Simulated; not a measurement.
# SiNH3F− (SMILES N[SiH-]F): levels of theory compared

Aim: a comparison of 6 runs (UHF/STO-3G, BLYP/STO-3G, CAM-B3LYP/STO-3G, UPBE0/STO-3G, wB97M-V/STO-3G, MP2/STO-3G) of SiNH3F−. 

The calculation is run with an electronic-structure code.

2 further runs of the same task are left out: 2 that didn't finish.

### Step 1. The molecule

SiNH3F−: 6 atoms, total charge -1, spin state singlet. SMILES: `N[SiH-]F`. The H4–N1 distance was set to 1.521 Å, away from the relaxed value. At this shape a bond of the SMILES string is far longer than usual.

Bond lengths: N1–Si2 1.786 Å, Si2–F3 1.719 Å, N1–H5 1.021 Å, Si2–H6 1.560 Å. Angles: N1–Si2–F3 97.4°, N1–Si2–H6 102.8°, F3–Si2–H6 93.1°, Si2–N1–H5 115.3°. A long bond or contact: N1–H4 1.521 Å.

### Step 2. The energy at UHF/STO-3G (run 1)

input.yaml

```yaml
crystal:
  periodic: [false, false, false]
  atoms:
    - {symbol: N, position_ang: [-0.348723, -0.283672, -0.747752]}
    - {symbol: Si, position_ang: [0.339147, -0.920422, 0.772638]}
    - {symbol: F, position_ang: [1.701317, -1.710562, 0.083978]}
    - {symbol: H, position_ang: [-1.421390, 0.759670, -0.473570]}
    - {symbol: H, position_ang: [0.325477, 0.139738, -1.387762]}
    - {symbol: H, position_ang: [1.191917, 0.276388, 1.295508]}
basis:
  gaussian: {orbitals: STO-3G}
total_charge: -1
magnetization: {spin_polarized: true, initial_magnetization: 0}
hamiltonian: {xc: hf}
accuracy: high
```

Command:

```console
$ dft run input.yaml --threads 1 --pin off --max-ram 2610MiB --events-out events.jsonl --progress --plain --runs-dir runs
```

Standard output:

```text
Warning: RAYON_NUM_THREADS=1 ignored (pool sized by the plan → 1); use --threads N
Functional definition: HF
  name "HF"
  exchange = exact_x
  correlation = 0
408 factors; integrals over basis functions are off by at most 2.5e-8 eV
mean field evaluation 1: about -11940.2704 eV, gradient 7.7e0 eV
mean field evaluation 2: about -11940.3638 eV, gradient 7.7e0 eV
mean field evaluation 4: about -11941.1211 eV, gradient 7.2e-1 eV
mean field evaluation 8: about -11941.1338 eV, gradient 1.5e-2 eV
mean field evaluation 16: about -11941.2397 eV, gradient 5.8e-1 eV
mean field -11941.27059449 eV, -438.8336002638 hartree, gradient 5.0e-8 eV, S^2 0.307666; 1 other end points of the search recorded, 0 dependent functions left out
reference -11941.27059449 eV, -438.8336002638 hartree; 17, 17 occupied and 5, 5 virtual orbitals, 408 factors
Total energy: -11941.27059449 eV, -438.8336002638 hartree
```

Run time: 0.26 s. Hardware: 1 thread of Arm Neoverse V1, shared host.

### Step 3. A single-point energy at BLYP/STO-3G (run 2)

in.yaml

```yaml
crystal:
  periodic: [false, false, false]
  atoms:
    - {symbol: "N", position_ang: [-0.348723, -0.283672, -0.747752]}
    - {symbol: Si, position_ang: [0.339147, -0.920422, 0.772638]}
    - {symbol: F, position_ang: [1.701317, -1.710562, 0.083978]}
    - {symbol: H, position_ang: [-1.421390, 0.759670, -0.473570]}
    - {symbol: H, position_ang: [0.325477, 0.139738, -1.387762]}
    - {symbol: H, position_ang: [1.191917, 0.276388, 1.295508]}
basis:
  gaussian: {orbitals: STO-3G}
total_charge: -1
hamiltonian: {xc: {name: BLYP}}
accuracy: high
```

Command:

```console
$ dft run in.yaml --threads 1 --pin off --max-ram 2610MiB --events-out events.jsonl --progress --plain --runs-dir runs
```

Standard output:

```text
Warning: RAYON_NUM_THREADS=1 ignored (pool sized by the plan → 1); use --threads N
Functional definition: BLYP
  name "BLYP"
  parameter beta = 0.0042
  parameter a = 0.04918
  parameter b = 0.132
  parameter c = 0.2533
  parameter d = 0.349
  exchange = b88_x(beta = beta)
  correlation = lyp_c(a = a, b = b, c = c, d = d)
408 factors; integrals over basis functions are off by at most 2.5e-8 eV
mean field evaluation 1: about -11968.4621 eV, gradient 3.5e1 eV
mean field evaluation 2: about -11965.7582 eV, gradient 3.4e1 eV
mean field evaluation 4: about -11972.8844 eV, gradient 9.1e0 eV
mean field evaluation 8: about -11973.1113 eV, gradient 2.1e-1 eV
mean field evaluation 16: about -11973.1115 eV, gradient 4.0e-6 eV
mean field -11973.11154471 eV, -440.0037336016 hartree, gradient 4.8e-8 eV, S^2 0.000000; 0 other end points of the search recorded, 0 dependent functions left out
reference -11973.11158155 eV, -440.0037349554 hartree; 17, 17 occupied and 5, 5 virtual orbitals, 408 factors
Total energy: -11973.11158155 eV, -440.0037349554 hartree
```

Run time: 1.5 s. Hardware: 1 thread of Arm Neoverse V1, shared host; peak memory 0.099 GiB.

Run 3 isn't shown in full; the table further down has it.

### Step 4. A single-point energy at UPBE0/STO-3G (run 4)

in.yaml, as its differences from that of step 3:

```diff
@@ -12,3 +12,4 @@
 total_charge: -1
-hamiltonian: {xc: {name: BLYP}}
+magnetization: {spin_polarized: true, initial_magnetization: 0}
+hamiltonian: {xc: {name: PBE0}}
 accuracy: high
```

Command:

```console
$ dft run in.yaml --threads 1 --pin off --max-ram 2610MiB --events-out events.jsonl --progress --plain --runs-dir runs
```

Standard output:

```text
Warning: RAYON_NUM_THREADS=1 ignored (pool sized by the plan → 1); use --threads N
Functional definition: PBE0
  name "PBE0"
  parameter a = 0.25
  parameter kappa = 0.804
  parameter beta = 0.06672455060314922
  exchange = (1 - a)*pbe_x(kappa = kappa, mu = beta*pi^2/3) + a*exact_x
  correlation = pbe_c(beta = beta)
408 factors; integrals over basis functions are off by at most 2.5e-8 eV
mean field evaluation 1: about -11967.7667 eV, gradient 8.6e0 eV
mean field evaluation 2: about -11968.0248 eV, gradient 7.3e0 eV
mean field evaluation 4: about -11968.5036 eV, gradient 4.3e-1 eV
mean field evaluation 8: about -11968.4798 eV, gradient 5.7e-3 eV
mean field evaluation 16: about -11968.4798 eV, gradient 4.4e-7 eV
mean field -11968.47976396 eV, -439.8335187985 hartree, gradient 7.3e-9 eV, S^2 0.000000; 0 other end points of the search recorded, 0 dependent functions left out
reference -11968.47976532 eV, -439.8335188486 hartree; 17, 17 occupied and 5, 5 virtual orbitals, 408 factors
Total energy: -11968.47976532 eV, -439.8335188486 hartree
```

It took 2.6 s on 1 thread of Arm Neoverse V1, shared host; peak memory 0.14 GiB.

Run 5 isn't shown in full; the table further down has it.

### Step 5. The energy at MP2/STO-3G (run 6)

molecule.yaml

```yaml
crystal:
  periodic: [false, false, false]
  atoms:
    - {symbol: N, position_ang: [-0.348723, -0.283672, -0.747752]}
    - {symbol: Si, position_ang: [0.339147, -0.920422, 0.772638]}
    - {symbol: F, position_ang: [1.701317, -1.710562, 0.083978]}
    - {symbol: H, position_ang: [-1.421390, 0.759670, -0.473570]}
    - {symbol: H, position_ang: [0.325477, 0.139738, -1.387762]}
    - {symbol: H, position_ang: [1.191917, 0.276388, 1.295508]}
basis:
  gaussian:
    orbitals: STO-3G
total_charge: -1
correlation:
  method: mp2
  frozen_orbitals: {F: 1, H: 0, "N": 1, Si: 5}
accuracy: high
```

Command:

```console
$ dft run molecule.yaml --threads 1 --pin off --max-ram 2610MiB --events-out events.jsonl --progress --plain --runs-dir runs
```

Standard output:

```text
Warning: RAYON_NUM_THREADS=1 ignored (pool sized by the plan → 1); use --threads N
Functional definition: HF
  name "HF"
  exchange = exact_x
  correlation = 0
408 factors; integrals over basis functions are off by at most 2.5e-8 eV
mean field evaluation 1: about -11940.2704 eV, gradient 1.1e1 eV
mean field evaluation 2: about -11940.3638 eV, gradient 1.1e1 eV
mean field evaluation 4: about -11941.1211 eV, gradient 1.0e0 eV
mean field evaluation 8: about -11941.1350 eV, gradient 1.3e-4 eV
mean field -11941.13376961 eV, -438.8285720421 hartree, gradient 1.9e-8 eV, S^2 0.000000; 0 other end points of the search recorded, 0 dependent functions left out; unrestricted orbitals would lower it
mean field evaluation 16: about -11941.0047 eV, gradient 6.9e0 eV
7 core orbitals not correlated: weight in the atoms' cores, before any rotation towards them, 1.000 or more for the frozen orbitals, at most 0.000 for the correlated occupied ones
reference -11941.13376961 eV, -438.8285720421 hartree; 10, 10 occupied and 5, 5 virtual orbitals, 408 factors
second order -2.93924529 eV of doubles, -0.00000000 eV of singles
Total energy: -11944.07301490 eV, -438.9365873141 hartree
```

Wall time 0.18 s (1 thread of Arm Neoverse V1, shared host).

### Step 6. The series

```csv
run,level,frozen core orbitals,energy (Eh),wall time
1,UHF/STO-3G,–,-438.833600,0.26 s
2,BLYP/STO-3G,–,-440.003735,1.5 s
3,CAM-B3LYP/STO-3G,–,-440.001763,1.8 s
4,UPBE0/STO-3G,–,-439.833519,2.6 s
5,wB97M-V/STO-3G,–,-440.111243,26 s
6,MP2/STO-3G,7,-438.936587,0.18 s
```

### Step 7. What came out

```
                                          quantity          value
                               run 6: total energy  -438.93659 Eh
run 6: correlation energy (7 core orbitals frozen)     -108.0 mEh
```

What this shows: Totals of different functionals can't be ranked against each other. In run 6 the log says that unrestricted orbitals would lower the reference, so the values rest on an unstable closed-shell determinant (other closed-shell runs at this shape may share the fault). In runs 1, 2, 3, 4, 5, 6 the basis is minimal, so the values are rough. Spin contamination of the reference: run 1 ⟨S²⟩ = 0.31. All runs together took 33 s, the longest 26 s.
